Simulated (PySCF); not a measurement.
Relatives of phosphorin: proton affinities (298 K, kJ/mol) at the best site tried

These are calculated values, ωB97X-D3(BJ)/def2-TZVP in PySCF (grid level 2) at geometries from PBE0-D3(BJ)/def2-SVP. Enthalpies at 298.15 K use unscaled PBE0-D3(BJ)/def2-SVP harmonic frequencies.

Starting point: phosphorin, `c1ccpcc1` (C5H5P), 839 (`c1cc[pH+]cc1`).

```jsonl
{"molecule": "c1ccsc1 (C4H4S)", "value": "829", "change": "-10", "site or products": "C1=CC[S+]=C1"}
{"molecule": "c1ccoc1 (C4H4O)", "value": "834", "change": "-5", "site or products": "C1=CC[O+]=C1"}
```

Gas phase, one low conformer a species, no spin-orbit coupling; the best conformer of a species may have been missed, which can turn small differences round.

Problem. How does the value change on going from the starting point to `c1cc[nH]c1` (C4H5N)?

Solution. It rises by 50 to 889 (`C1=CC[NH+]=C1`).

Cost: 4 timed runs behind this (inputs of 9 to 11 atoms) took 8.3 to 22 min of wall time each, on one thread of Arm Neoverse N1 or Arm Neoverse V1. The hosts were shared with other jobs.
